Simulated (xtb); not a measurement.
xtb input (GFN2-xTB):

```bash
xtb mol.xyz --gfn 2 --ohess tight --chrg 0 --uhf 0
```
mol.xyz:
```
6

C      0.02895833     0.01054474     0.66386122
C      0.03402595    -0.02094347    -0.68086062
Cl     0.03671341     1.42241892     1.57281290
Cl    -0.02462554    -1.47333868     1.61148905
Cl     0.02660801    -1.45694266    -1.60498696
Cl    -0.01308317     1.43389625    -1.57111923
```

End of the output:

```
           -------------------------------------------------
          | TOTAL ENERGY              -22.454162146605 Eh   |
Note: The following floating-point exceptions are signalling: IEEE_UNDERFLOW_FLAG IEEE_DENORMAL
normal termination of xtb
          | TOTAL ENTHALPY            -22.432422871405 Eh   |
          | TOTAL FREE ENERGY         -22.472129574974 Eh   |
          | GRADIENT NORM               0.000210672888 Eh/α |
          | HOMO-LUMO GAP               3.713627213874 eV   |
           -------------------------------------------------

------------------------------------------------------------------------
------------------------------------------------------------------------
 total:
 SCF:
 ANC optimizer:
 analytical hessian:
```
